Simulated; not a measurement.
## Molecular dynamics of H2N, charge -1

Input:

```yaml
crystal:
  periodic: [false, false, false]
  atoms:
    - { symbol: "N", position_ang: [0.371163, -0.22018, 0.18298] }
    - { symbol: H, position_ang: [0.105363, 0.796473, 0.144274] }
    - { symbol: H, position_ang: [-0.476526, -0.576293, -0.327254] }
total_charge: -1
basis:
  gaussian: { orbitals: def2-SVP }
hamiltonian:
  xc: pbe0
md:
  timestep: 0.5
  n_steps: 400
  ensemble: nvt_langevin
  temperature: 300.0
  initial_velocities: maxwell_boltzmann
  seed: 533790
  friction: 0.02
scf:
  lower_state_search: "off"
```

Launched with:

```bash
$ dft run input.yaml --threads 1 --pin off --max-ram 2048MiB --backend cpu --events-out ev --progress --plain --runs-dir out
```

It starts from a relaxed structure.

Output, in part (step lines, the closing report, with atoms numbered from 0):

```
md step     0: t =     0.00 fs  T =   200.0 K  F+E_penalty+E_count = -1516.52318435 eV  E_kin = 0.077556 eV  (12 SCF iters)
md step     1: t =     0.50 fs  T =   219.1 K  F+E_penalty+E_count = -1516.51771738 eV  E_kin = 0.084980 eV  (18 SCF iters)
md step     2: t =     1.00 fs  T =   213.0 K  F+E_penalty+E_count = -1516.50216355 eV  E_kin = 0.082597 eV  (18 SCF iters)
md step     3: t =     1.50 fs  T =   166.6 K  F+E_penalty+E_count = -1516.48110542 eV  E_kin = 0.064607 eV  (18 SCF iters)
md step     4: t =     2.00 fs  T =    88.1 K  F+E_penalty+E_count = -1516.46184750 eV  E_kin = 0.034159 eV  (18 SCF iters)
md step     5: t =     2.50 fs  T =    53.9 K  F+E_penalty+E_count = -1516.44946377 eV  E_kin = 0.020890 eV  (13 SCF iters)
md step     6: t =     3.00 fs  T =    51.0 K  F+E_penalty+E_count = -1516.44485490 eV  E_kin = 0.019768 eV  (12 SCF iters)
md step     7: t =     3.50 fs  T =    59.2 K  F+E_penalty+E_count = -1516.45022575 eV  E_kin = 0.022938 eV  (13 SCF iters)
[... lines left out ...]
md step   397: t =   198.50 fs  T =   216.9 K  F+E_penalty+E_count = -1516.47116610 eV  E_kin = 0.084129 eV  (18 SCF iters)
md step   398: t =   199.00 fs  T =   244.3 K  F+E_penalty+E_count = -1516.47865167 eV  E_kin = 0.094724 eV  (18 SCF iters)
md step   399: t =   199.50 fs  T =   274.1 K  F+E_penalty+E_count = -1516.48867751 eV  E_kin = 0.106294 eV  (18 SCF iters)
md step   400: t =   200.00 fs  T =   311.6 K  F+E_penalty+E_count = -1516.49535705 eV  E_kin = 0.120840 eV  (17 SCF iters)
Total energy: -1516.49537200 eV, -55.7301770034 hartree
Atom 0 at     0.160480    -0.083299     0.914598 Å, force    -0.807662     0.977223    -0.722081 eV/Å
Atom 1 at    -0.128273     0.585611     1.683612 Å, force     0.224963    -0.367498    -0.105245 eV/Å
Atom 2 at     0.716292    -0.741024     1.459010 Å, force     0.582699    -0.609725     0.827326 eV/Å
Dipole moment:     0.072572    -0.018793     0.286733 e Å
```

The steps, from the saved trajectory:

| time (fs) | T (K) | potential energy less start (eV) |
| --- | --- | --- |
| 0.0 | 200 | 0.000 |
| 6.5 | 266 | 0.014 |
| 13.0 | 109 | 0.088 |
| 19.5 | 238 | 0.068 |
| 26.0 | 281 | 0.059 |
| 32.5 | 331 | 0.053 |
| 39.0 | 271 | 0.038 |
| 45.5 | 107 | 0.070 |
| 52.0 | 263 | 0.016 |
| 58.5 | 243 | 0.023 |
| 65.0 | 95 | 0.083 |
| 71.5 | 289 | 0.035 |
| 78.0 | 456 | 0.037 |
| 84.5 | 441 | 0.015 |
| 91.0 | 315 | 0.054 |
| 97.5 | 290 | 0.041 |
| 104.0 | 362 | 0.023 |
| 110.5 | 440 | 0.003 |
| 117.0 | 202 | 0.018 |
| 123.5 | 154 | 0.079 |
| 130.0 | 358 | 0.079 |
| 136.5 | 513 | 0.030 |
| 143.0 | 568 | 0.032 |
| 149.5 | 512 | 0.054 |
| 156.0 | 488 | 0.030 |
| 162.5 | 419 | 0.021 |
| 169.0 | 134 | 0.052 |
| 175.5 | 160 | 0.080 |
| 182.0 | 202 | 0.139 |
| 188.5 | 376 | 0.032 |
| 195.0 | 348 | 0.049 |

All steps were run. The mean temperature of the second half is 13 % above the set value. A run of 0.2 ps of so small a system gives no equilibrium averages. Limits of this set-up: an anion without diffuse functions, the dipole of an ion depends on the origin.

The same pairs are bonded in the first frame and the last. Pairs count as bonded within 1.25 times the sum of covalent radii (0.12 Å more for H–H).

Last frame:

```xyz
3
Properties=species:S:1:pos:R:3
N 0.161 -0.083 0.915
H -0.128 0.586 1.684
H 0.716 -0.741 1.459
```

The run took 55 s on 1 thread of Arm Neoverse V2 (shared host), peak memory 0.08 GiB.
